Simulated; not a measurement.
# C2H4S: interaction energy of a dimer with the counterpoise correction

Wanted for C2H4S: the interaction energy of a dimer with the counterpoise correction. SMILES: C=CS.

Program: an electronic-structure code, driven from Python. Level of theory: PBE0/cc-pVDZ. These are calculated values, not measurements.

## Step 1: The system

Bond lengths: C1–C2 1.280 Å, C2–S3 1.709 Å, C1–H4 1.030 Å, C1–H5 1.143 Å, C2–H6 1.103 Å, S3–H7 1.401 Å. Angles: C1–C2–S3 119.2°, C1–C2–H6 121.1°, S3–C2–H6 119.7°, C2–C1–H4 124.9°, C2–C1–H5 120.8°, H4–C1–H5 114.3°, C2–S3–H7 98.3°.

The script holds or builds the structure itself.

## Step 2: The script

dimer_c2h4s.py reads:

```python
"""Interaction energy of two C2H4S molecules, with the counterpoise correction."""

from dataclasses import dataclass

import dft as az


@dataclass(frozen=True)
class RunConfig:
    basis_set: str = "cc-pVDZ"
    xc: str = "pbe0"


opts = RunConfig()

FIRST = [
    ("C", (-0.9225, 0.29, -0.5002)),
    ("C", (0.2158, 0.1792, 0.0743)),
    ("S", (0.7205, -1.3541, 0.6356)),
    ("H", (-1.5809, -0.4856, -0.6584)),
    ("H", (-1.2882, 1.302, -0.8848)),
    ("H", (0.8785, 1.0517, 0.2003)),
    ("H", (1.9771, -0.9832, 1.1329)),
]
SECOND = [
    ("C", (-1.1728, 3.847, 0.2799)),
    ("C", (-1.7238, 3.1616, 1.2098)),
    ("S", (-3.4267, 3.1701, 1.3544)),
    ("H", (-1.6795, 4.4204, -0.409)),
    ("H", (-0.0367, 3.8625, 0.1587)),
    ("H", (-1.1199, 2.5581, 1.9079)),
    ("H", (-3.5412, 2.2924, 2.4408)),
]

def energy(atoms, ghosts=()):
    molecule = az.Crystal.molecule()
    for symbol, xyz in atoms:
        molecule = molecule.atom(symbol, xyz)
    calc = (
        molecule.calculation()
        .basis(gaussian=opts.basis_set)
        .functional(opts.xc)
    )
    deck = calc.input()
    if ghosts:
        deck = deck.set(az.key.basis.gaussian.ghost_atoms, [{"symbol": s, "position_ang": list(xyz)} for s, xyz in ghosts])
    return az.Session.from_dict(deck).plan().execute().report["free_energy_ev"]


def main() -> None:
    # ghost atoms carry the functions of the partner
    both = energy(FIRST + SECOND)
    alone = energy(FIRST) + energy(SECOND)
    ghosted = energy(FIRST, SECOND) + energy(SECOND, FIRST)
    print(f"dimer {both:.6f} eV")
    print(f"interaction, uncorrected   {96.485332 * (both - alone):8.3f} kJ/mol")
    print(f"interaction, counterpoise  {96.485332 * (both - ghosted):8.3f} kJ/mol")
    print(f"basis-set superposition    {96.485332 * (alone - ghosted):8.3f} kJ/mol")


if __name__ == "__main__":
    main()
```

## Step 3: The calls as engine input

The package turns the script's settings into the engine's input (first run):

```yaml
crystal:
  periodic: [false, false, false]
  atoms:
    - { symbol: C, position_ang: [-0.9225, 0.29, -0.5002] }
    - { symbol: C, position_ang: [0.2158, 0.1792, 0.0743] }
    - { symbol: S, position_ang: [0.7205, -1.3541, 0.6356] }
    - { symbol: H, position_ang: [-1.5809, -0.4856, -0.6584] }
    - { symbol: H, position_ang: [-1.2882, 1.302, -0.8848] }
    - { symbol: H, position_ang: [0.8785, 1.0517, 0.2003] }
    - { symbol: H, position_ang: [1.9771, -0.9832, 1.1329] }
    - { symbol: C, position_ang: [-1.1728, 3.847, 0.2799] }
    - { symbol: C, position_ang: [-1.7238, 3.1616, 1.2098] }
    - { symbol: S, position_ang: [-3.4267, 3.1701, 1.3544] }
    - { symbol: H, position_ang: [-1.6795, 4.4204, -0.409] }
    - { symbol: H, position_ang: [-0.0367, 3.8625, 0.1587] }
    - { symbol: H, position_ang: [-1.1199, 2.5581, 1.9079] }
    - { symbol: H, position_ang: [-3.5412, 2.2924, 2.4408] }
basis:
  gaussian:
    orbitals: cc-pVDZ
hamiltonian:
  xc: pbe0
```

## Step 4: The run

The run is started by

```console
> python dimer_c2h4s.py
```

Log:

```text
dimer -25934.299071 eV
interaction, uncorrected     -0.558 kJ/mol
interaction, counterpoise     1.578 kJ/mol
basis-set superposition       2.136 kJ/mol
```

Wall time 19 s (1 thread of Arm Neoverse V1, shared host); peak memory 0.35 GiB.

## Step 5: Inputs of later runs

The engine's inputs for some of the other runs:

Run 2, against run 1:

```diff
@@ -11,7 +10,0 @@
-    - { symbol: C, position_ang: [-1.1728, 3.847, 0.2799] }
-    - { symbol: C, position_ang: [-1.7238, 3.1616, 1.2098] }
-    - { symbol: S, position_ang: [-3.4267, 3.1701, 1.3544] }
-    - { symbol: H, position_ang: [-1.6795, 4.4204, -0.409] }
-    - { symbol: H, position_ang: [-0.0367, 3.8625, 0.1587] }
-    - { symbol: H, position_ang: [-1.1199, 2.5581, 1.9079] }
-    - { symbol: H, position_ang: [-3.5412, 2.2924, 2.4408] }
```

Run 3, against run 1:

```diff
@@ -4,7 +3,0 @@
-    - { symbol: C, position_ang: [-0.9225, 0.29, -0.5002] }
-    - { symbol: C, position_ang: [0.2158, 0.1792, 0.0743] }
-    - { symbol: S, position_ang: [0.7205, -1.3541, 0.6356] }
-    - { symbol: H, position_ang: [-1.5809, -0.4856, -0.6584] }
-    - { symbol: H, position_ang: [-1.2882, 1.302, -0.8848] }
-    - { symbol: H, position_ang: [0.8785, 1.0517, 0.2003] }
-    - { symbol: H, position_ang: [1.9771, -0.9832, 1.1329] }
```

Run 4, against run 1:

```diff
@@ -11,7 +10,0 @@
-    - { symbol: C, position_ang: [-1.1728, 3.847, 0.2799] }
-    - { symbol: C, position_ang: [-1.7238, 3.1616, 1.2098] }
-    - { symbol: S, position_ang: [-3.4267, 3.1701, 1.3544] }
-    - { symbol: H, position_ang: [-1.6795, 4.4204, -0.409] }
-    - { symbol: H, position_ang: [-0.0367, 3.8625, 0.1587] }
-    - { symbol: H, position_ang: [-1.1199, 2.5581, 1.9079] }
-    - { symbol: H, position_ang: [-3.5412, 2.2924, 2.4408] }
@@ -20,0 +14,8 @@
+    ghost_atoms:
+      - { symbol: C, position_ang: [-1.1728, 3.847, 0.2799] }
+      - { symbol: C, position_ang: [-1.7238, 3.1616, 1.2098] }
+      - { symbol: S, position_ang: [-3.4267, 3.1701, 1.3544] }
+      - { symbol: H, position_ang: [-1.6795, 4.4204, -0.409] }
+      - { symbol: H, position_ang: [-0.0367, 3.8625, 0.1587] }
+      - { symbol: H, position_ang: [-1.1199, 2.5581, 1.9079] }
+      - { symbol: H, position_ang: [-3.5412, 2.2924, 2.4408] }
```

## Step 6: Run by run

One row for each of the 5 runs:

```tsv
run	system	ghost atoms	energy (eV)	SCF cycles	CPU time (s)
1	C4H8S2	not set	-25934.2991	18	7.3
2	C2H4S	not set	-12967.1465	14	1.3
3	C2H4S	not set	-12967.1468	14	1.3
4	C2H4S	a list of 7	-12967.1569	14	4
5	C2H4S	a list of 7	-12967.1585	14	4.3
```

Totals carry meaning only in balanced differences at one level of theory.

## Step 7: Results

| quantity | value |
| --- | --- |
| interaction energy, uncorrected | -0.558 kJ/mol |
| interaction energy, counterpoise | 1.578 kJ/mol |
| runs compared | 5 |

What this shows: The counterpoise correction turns the binding into repulsion: what looked like attraction was the basis set's error. Uncorrected it is -0.558 kJ/mol, with the counterpoise correction 1.578 kJ/mol; the difference, 2.14 kJ/mol, is the superposition error. The sign changes with the correction, so this basis doesn't settle it. What to keep in mind:
- The dimer is a generated trial pose of unrelaxed monomers, not a minimum, so the figure is no binding energy, and the basis set is small.
- This level lacks the dispersion part of the attraction (electrostatics and induction are there), which can decide the sign where the interaction is weak.
